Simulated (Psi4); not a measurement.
# NH (imidogen): UOMP2/aug-cc-pVTZ (density fitting for correlation)

What is the vertical electron affinity of NH (imidogen) at UOMP2/aug-cc-pVTZ (density fitting for correlation)? 

The calculation is run with Psi4 1.11.

**1. The system as given**

NH: 2 atoms, total charge 0, spin state triplet. As SMILES, `[NH]`. The bond length is the measured one.

Bond lengths: N1–H2 1.036 Å.

**2. The energy at UOMP2/aug-cc-pVTZ (density fitting for correlation)**

calc.in reads:

```
memory 1600 MB

molecule m {
  0 3
  N
  H 1 1.03621
  symmetry c1
}

set {
  basis aug-cc-pVTZ
  reference uhf
  puream true
  e_convergence 1e-09
  d_convergence 1e-08
  scf_type pk
  num_frozen_docc 1
  maxiter 100
}

result, w = energy("omp2", return_wfn=True)
```

On the command line:

```
$ psi4 -i calc.in -o calc.out -n 1
```

calc.out:

```text
[...]
  Running in c1 symmetry.
[...]
  Nuclear repulsion =    3.574797072687971
[...]
  Multiplicity = 3
[...]
  Nalpha       = 5
  Nbeta        = 3
[...]
    Number of basis functions: 69
[...]
   @UHF iter   1:   -54.96278360163305   -9.01232e-01   2.39967e-03 ADIIS/DIIS
[...]
   @UHF iter  11:   -54.98255614352558   -1.49143e-11   7.24181e-09 DIIS
[...]
   @S^2 Observed:                2.016560720E+00
[...]
    Orbital Energies [Eh]
    ---------------------
    Alpha Occupied:
       1A    -15.640413     2A     -1.173833     3A     -0.586794
       4A     -0.546824     5A     -0.546824
    Alpha Virtual:
       6A      0.029415     7A      0.126017     8A      0.126017
       9A      0.126426    10A      0.161215    11A      0.238288
      12A      0.263028    13A      0.263028    14A      0.413774
      15A      0.449654    16A      0.449654    17A      0.504574
      18A      0.555986    19A      0.555986    20A      0.746588
      21A      0.746588    22A      0.766465    23A      0.797515
      24A      0.911462    25A      0.911462    26A      0.946308
[...]
  @UHF Final Energy:   -54.98255614352558
   => Energetics <=
    Nuclear Repulsion Energy =              3.5747970726879710
    One-Electron Energy =                 -81.6099409748226208
    Two-Electron Energy =                  23.0525877586090644
    Total Energy =                        -54.9825561435255850
  UHF NO Occupations:
  HONO-2 :    3  A 1.9938606
  HONO-1 :    4  A 1.0000000
  HONO-0 :    5  A 1.0000000
  LUNO+0 :    6  A 0.0061394
  LUNO+1 :    7  A 0.0021595
[...]
 Multipole Moments:
 ------------------------------------------------------------------------------------
     Multipole            Electronic (a.u.)      Nuclear  (a.u.)        Total (a.u.)
 ------------------------------------------------------------------------------------
 L = 1.  Multiply by 2.5417464519 to convert [e a0] to [Debye]
 Dipole X            :          0.0000000            0.0000000            0.0000000
 Dipole Y            :          0.0000000            0.0000000            0.0000000
 Dipole Z            :         -0.2629011            0.9063969            0.6434958
 Magnitude           :                                                    0.6434958
[...]
	Warning: cc_lambda option is changed to TRUE
	For this residual convergence, default PCG convergence is:     1.00e-07
[...]
	DF-SCS-MP2 Total Energy (a.u.)     :   -55.12124660894298
	DF-SOS-MP2 Total Energy (a.u.)     :   -55.12085581983236
[...]
	DF-SCS-OMP2 Total Energy (a.u.)    :   -55.12271164690118
	DF-SOS-OMP2 Total Energy (a.u.)    :   -55.11147947158192
	DF-SCS(N)-OMP2 Total Energy (a.u.) :   -55.04054890387104
[...]
	DF-OMP2 Total Energy (a.u.)        :   -55.12346992197323
[...]
```

Wall time 8.1 s (1 thread of Intel Xeon Platinum 8259CL at 2.50GHz (Skylake/Cascade Lake), shared host); peak memory 0.26 GiB.

**3. The doublet anion at the same level**

run_ase.py reads:

```python
import numpy as np
from ase.calculators.psi4 import Psi4
from ase import Atoms

a = Atoms(['N', 'H'], positions=[
    [0.000000, 0.000000, 0.000000],
    [0.000000, 0.000000, 1.036210],
])
calc = Psi4(atoms=a, method='omp2', basis='aug-cc-pVTZ', memory='1600MB', num_threads=1, charge=-1, multiplicity=2, label='calc', reference='uhf')
calc.psi4.set_options({'puream': True, 'e_convergence': 1e-09, 'd_convergence': 1e-08, 'scf_type': 'pk', 'num_frozen_docc': 1, 'maxiter': 100})
a.calc = calc

print(f'energy: {a.get_potential_energy():.6f} eV')
```

On the command line:

```
$ python run_ase.py
```

calc.dat:

```text
[...]
  Running in c1 symmetry.
[...]
  Nuclear repulsion =    3.574797072687968
[...]
  Multiplicity = 2
[...]
  Nalpha       = 5
  Nbeta        = 4
[...]
    Number of basis functions: 69
[...]
   @UHF iter   1:   -54.80832057505778   -7.46769e-01   6.61422e-03 DIIS/ADIIS
[...]
   @UHF iter  15:   -54.92873880818977   -1.41895e-11   8.07062e-09 DIIS
[...]
   @S^2 Observed:                8.108412374E-01
[...]
    Orbital Energies [Eh]
    ---------------------
    Alpha Occupied:
       1A    -15.266404     2A     -0.770827     3A     -0.227031
       4A     -0.167599     5A     -0.099088
    Alpha Virtual:
       6A      0.167313     7A      0.300314     8A      0.308230
       9A      0.321918    10A      0.357138    11A      0.451421
      12A      0.467422    13A      0.478367    14A      0.646293
      15A      0.713499    16A      0.715258    17A      0.754755
      18A      0.798668    19A      0.816223    20A      1.029596
      21A      1.038693    22A      1.060296    23A      1.077484
      24A      1.177972    25A      1.178214    26A      1.207974
[...]
  @UHF Final Energy:   -54.92873880818977
   => Energetics <=
    Nuclear Repulsion Energy =              3.5747970726879683
    One-Electron Energy =                 -84.4342289436733040
    Two-Electron Energy =                  25.9306930627955623
    Total Energy =                        -54.9287388081897703
  UHF NO Occupations:
  HONO-2 :    3  A 1.9963521
  HONO-1 :    4  A 1.9745633
  HONO-0 :    5  A 1.0000000
  LUNO+0 :    6  A 0.0254367
  LUNO+1 :    7  A 0.0036479
[...]
 Multipole Moments:
 ------------------------------------------------------------------------------------
     Multipole            Electronic (a.u.)      Nuclear  (a.u.)        Total (a.u.)
 ------------------------------------------------------------------------------------
 L = 1.  Multiply by 2.5417464519 to convert [e a0] to [Debye]
 Dipole X            :         -0.0000000            0.0000000           -0.0000000
 Dipole Y            :         -0.0000000            0.0000000           -0.0000000
 Dipole Z            :         -0.4036487            0.9063969            0.5027482
 Magnitude           :                                                    0.5027482
[...]
	Warning: cc_lambda option is changed to TRUE
	For this residual convergence, default PCG convergence is:     1.00e-07
[...]
	DF-SCS-MP2 Total Energy (a.u.)     :   -55.13058574546829
	DF-SOS-MP2 Total Energy (a.u.)     :   -55.13013733315334
[...]
	DF-SCS-OMP2 Total Energy (a.u.)    :   -55.13552167994398
	DF-SOS-OMP2 Total Energy (a.u.)    :   -55.11866403469536
	DF-SCS(N)-OMP2 Total Energy (a.u.) :   -55.01310494369494
[...]
	DF-OMP2 Total Energy (a.u.)        :   -55.13680906077324
[...]
```

Standard output:

```text
energy: -1500.348996 eV
```

It took 7.5 s on 1 thread of Intel Xeon Platinum 8259CL at 2.50GHz (Skylake/Cascade Lake), shared host; peak memory 0.27 GiB.

**4. Outcome**

At UOMP2/aug-cc-pVTZ (density fitting for correlation), 1 core orbital frozen:

| quantity | value |
| --- | --- |
| triplet NH: total energy | -55.12347 Eh |
| triplet NH: HOMO energy (Hartree–Fock orbitals) (highest over α and β) | -13.83 eV |
| triplet NH: LUMO energy (Hartree–Fock orbitals) (lowest over α and β) | 0.80 eV |
| triplet NH: correlation energy (1 core orbital frozen) | -140.9 mEh |
| triplet NH: ⟨S²⟩ of the reference determinant | 2.017 |
| doublet anion: total energy | -55.13681 Eh |
| doublet anion: HOMO energy (Hartree–Fock orbitals) (highest over α and β) | -0.10 eV |
| doublet anion: LUMO energy (Hartree–Fock orbitals) (lowest over α and β) | 4.52 eV |
| doublet anion: correlation energy (1 core orbital frozen) | -208.1 mEh |
| doublet anion: ⟨S²⟩ of the reference determinant | 0.811 |
| vertical electron affinity (to the doublet anion) | 0.363 eV |

In words: At fixed nuclei the extra electron is bound by 0.36 eV (35.0 kJ/mol).
